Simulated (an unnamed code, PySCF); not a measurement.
Species: CH6BOSi (charge 0, doublet). It need not be the lowest isomer of its formula. 
Geometry from a B3LYP-D3(BJ)/def2-TZVP (unnamed code) optimisation:
```
Si
H 1 1.4865
H 1 1.4865 2 107.22
C 1 1.8869 2 109.72 3 119.11
H 4 1.0913 1 110.80 2 61.33
H 4 1.0913 5 107.94 1 -121.49
H 4 1.0922 5 108.18 6 -116.85
B 1 2.0144 2 106.31 3 -113.39
O 8 1.3366 1 128.79 2 -122.99
H 9 0.9654 8 115.64 1 180.00
```
Charge 0, spin multiplicity 2.


Property: enthalpy of formation at 298 K (from the atomisation energy, B3LYP-D3(BJ)/def2-TZVP harmonic zero-point and thermal terms from PySCF, and the atoms' enthalpies of formation in the G2/97 table, which holds older values for B and Si; no spin-orbit terms, and no core term in the frozen-core levels), in kcal/mol. Valence correlation only, unless marked. UHF or UKS for open shells. Spin-orbit coupling is left out. Non-relativistic unless marked X2C. The coupled-cluster limit lacks core correlation, which all-electron functionals hold. CBS(X,Y): correlation extrapolated as X^-3; Hartree-Fock from the larger set.

| level | program | enthalpy of formation at 298 K (kcal/mol) |
|---|---|---|
| HF/cc-pV(T+d)Z | unnamed code | 188.1 |
| HF/cc-pV(Q+d)Z | unnamed code | 186.3 |
| B3LYP/def2-TZVPD | unnamed code | -12.1 |
| PBE0/6-31G* | unnamed code | -9.6 |
| PBE0-D3(BJ)/def2-TZVP | unnamed code + dftd3 | -18.3 |
| PBE0/def2-TZVPD | unnamed code | -14.8 |
| r2SCAN0-D4/def2-TZVPD | unnamed code + dftd4 | -13.1 |
| r2SCAN0/def2-TZVPD | unnamed code | -11.9 |
| HSE06-D3(BJ)/def2-TZVPD | unnamed code + dftd3 | -18.5 |
| B2GP-PLYP/def2-TZVPD | unnamed code | -4.6 |
| PBE-QIDH/def2-TZVPD | unnamed code | -9.0 |
| RPA@PBE/cc-pV(T+d)Z | unnamed code | 39.9 |
| MP2/CBS(cc-pV(T+d)Z,cc-pV(Q+d)Z) | unnamed code | -26.4 |
| RI-MP2/CBS(cc-pV(T+d)Z,cc-pV(Q+d)Z) | unnamed code | -26.3 |
| CCSD/cc-pV(D+d)Z | unnamed code | 56.1 |
| CCSD/cc-pV(T+d)Z | unnamed code | 14.7 |
| CCSD(T)/STO-3G | unnamed code | -71.3 |
| CCSD(T)/cc-pV(T+d)Z | unnamed code | 4.6 |
| X2C-CCSD(T)/cc-pVTZ-DK | unnamed code | 7.4 |
| CCSD(T) with core electrons (1s frozen past Ne)/cc-pwCVTZ | unnamed code | 0.8 |
| CCSD(T)/CBS(cc-pV(T+d)Z,cc-pV(Q+d)Z) | unnamed code | -16.4 |
